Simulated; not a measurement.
`NC1=NCC1` + H₂ → `C1=NCC1` + NH₃  (hydrogenolysis of a C–N bond)

Computed with an electronic-structure code on PBE0-D4/def2-TZVP structures; ΔE is electronic, products minus reactants. CCSD(T)/CBS adds triple-zeta CCSD(T) − MP2 to the extrapolated MP2 energy (def2 sets, frozen cores). This one scheme is used for every species. DFT in def2-TZVPP. B3LYP here is the variant with VWN-RPA as its local correlation; programs differ in this. Each species was taken in one conformer, which may not be the lowest.

Is it downhill or uphill in electronic energy at CCSD(T)/CBS, and by how much? (Estimate.)

The program gave: Downhill: ΔE = -24.4 kJ/mol.

What do these levels give: PBE-D4, PBE0-D4, B3LYP-D4, ωB97X-V, ωB97M-V, PBE, r2SCAN, HF/def2-TZVPP, CCSD(T)/def2-TZVPP, HF/def2-QZVPP, HF/CBS(def2), CCSD/CBS(def2)? (An estimate is asked.)

The calculation gave: PBE-D4 -6.2, PBE0-D4 -10.3, B3LYP-D4 -13.1, ωB97X-V -15.0, ωB97M-V -17.3, PBE -10.8, r2SCAN -8.5, HF/def2-TZVPP -32.1, CCSD(T)/def2-TZVPP -24.2, HF/def2-QZVPP -32.3, HF/CBS(def2) -32.4, CCSD/CBS(def2) -28.3 kJ/mol.

Largest T1 diagnostic among the species: 0.012.

The D4 term adds +7.2 kJ/mol with B3LYP and +3.9 kJ/mol with PBE0; it sums over pairs of atoms, weighted by their polarisabilities, and B3LYP, whose exchange is more repulsive, gets the larger term. From PBE to PBE0 (25 % exact exchange), in def2-TZVPP and without D4, ΔE moves by −3.4 kJ/mol.

Wall-clock times of runs on species here (2 to 11 atoms): PBE0-D4/def2-TZVPP single point (4 runs), 0.05 to 2.1 s each; B3LYP-D4/def2-TZVPP single point (4 runs), 0.1 to 2.7 s each; PBE0-D4/def2-TZVP relaxation (4 runs), 0.15 to 13 s each; CCSD(T)/def2-TZVPP single point (4 runs), 0.1 to 42 s each. They ran on 2 to 4 threads of various AMD EPYC, Arm Neoverse and Intel Xeon processors (where recorded). Some hosts were shared, and the program was a development build.
